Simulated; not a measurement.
How the static dielectric constant of zinc-blende CuCl moves with the method

No measured value is used here.

```
level (code)     value  cell (Å³/atom)
---------------  -----  --------------
LDA      7.34           17.65
PBE      9.31           19.94
PBEsol   7.89           18.51
```

Each level is taken at its own relaxed cell. The program's density-functional and Hartree–Fock values are scalar-relativistic unless marked +SOC, with PAW data made under PBE.

The program is a first-principles code.
